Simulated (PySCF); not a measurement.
**How the method moves the HOMO and LUMO of benzyl fluoride**

Species: benzyl fluoride, C₇H₇F.
Cartesian coordinates in Å at the PBE0-D3(BJ)/def2-SVP level; atoms count from 1:
```xyz
15
C7H7F angstrom
F      2.6917   -1.1481    0.4719
C      2.1988    0.1157    0.2873
C      0.7087    0.1087    0.0910
C      0.0242    1.3114   -0.1141
C     -1.3557    1.3135   -0.2969
C     -2.0676    0.1132   -0.2766
C     -1.3890   -1.0857   -0.0725
C     -0.0062   -1.0889    0.1107
H      2.6978    0.5601   -0.5924
H      2.4651    0.7267    1.1682
H      0.5749    2.2570   -0.1312
H     -1.8805    2.2585   -0.4562
H     -3.1505    0.1152   -0.4202
H     -1.9388   -2.0299   -0.0554
H      0.5329   -2.0237    0.2711
```

Basis pcSseg-1 throughout (PySCF), one geometry. Isolated species at its PBE0-D3(BJ)/def2-SVP geometry (one conformer only).

How do the orbital energies, the gap and the dipole change with the method?

```json
{"method": "PBE", "kind": "GGA", "HOMO (eV)": "-6.19", "LUMO (eV)": "-1.30", "gap (eV)": "4.89", "μ (D)": "1.44", "SCF cycles": "14"}
{"method": "B97-2", "kind": "global hybrid", "HOMO (eV)": "-6.97", "LUMO (eV)": "-0.45", "gap (eV)": "6.52", "μ (D)": "1.58", "SCF cycles": "14"}
{"method": "B3LYP", "kind": "global hybrid", "HOMO (eV)": "-6.98", "LUMO (eV)": "-0.59", "gap (eV)": "6.39", "μ (D)": "1.57", "SCF cycles": "14"}
{"method": "PBE0", "kind": "global hybrid", "HOMO (eV)": "-7.21", "LUMO (eV)": "-0.41", "gap (eV)": "6.80", "μ (D)": "1.58", "SCF cycles": "14"}
{"method": "BHandHLYP", "kind": "global hybrid", "HOMO (eV)": "-8.01", "LUMO (eV)": "0.63", "gap (eV)": "8.64", "μ (D)": "1.70", "SCF cycles": "13"}
{"method": "CAM-B3LYP", "kind": "range-separated hybrid", "HOMO (eV)": "-8.41", "LUMO (eV)": "0.70", "gap (eV)": "9.10", "μ (D)": "1.62", "SCF cycles": "12"}
{"method": "HF", "kind": "Hartree–Fock", "HOMO (eV)": "-9.13", "LUMO (eV)": "3.17", "gap (eV)": "12.31", "μ (D)": "1.84", "SCF cycles": "11"}
{"method": "LC-wPBE", "kind": "range-separated hybrid", "HOMO (eV)": "-9.73", "LUMO (eV)": "1.69", "gap (eV)": "11.42", "μ (D)": "1.63", "SCF cycles": "12"}
```

The HOMO spans 3.54 eV, from PBE down to LC-wPBE, and the gap runs from 4.89 eV (PBE) to 12.31 eV (HF). Over the methods PBE (0 %), B97-2 (21 %), B3LYP (20 %), PBE0 (25 %), BHandHLYP (50 %), HF (100 %), a straight line through the gap against the share of exact exchange rises by 0.74 eV for each 10 % (correlation coefficient 1.000). The dipole ranges from 1.44 D (PBE) to 1.84 D (HF). This basis has no diffuse functions.

The vertical ΔSCF ionisation energy at CAM-B3LYP/def2-SVPD is 9.15 eV; −ε(HOMO) comes closest to it with HF (9.13 eV).

Cost: 9 timed runs behind this (inputs of 15 atoms) took 15 s to 2.1 min of wall time each (median 19 s), on one thread (processor not recorded). Among them: B97-2/pcSseg-1 NMR shielding, 15 s; HF/pcSseg-1 NMR shielding, 15 s; PBE0/pcSseg-1 NMR shielding, 16 s; PBE/pcSseg-1 NMR shielding, 22 s; LC-wPBE/pcSseg-1 NMR shielding, 25 s; TDDFT CAM-B3LYP/def2-SVPD, 2.1 min. This isn't a like-for-like benchmark.
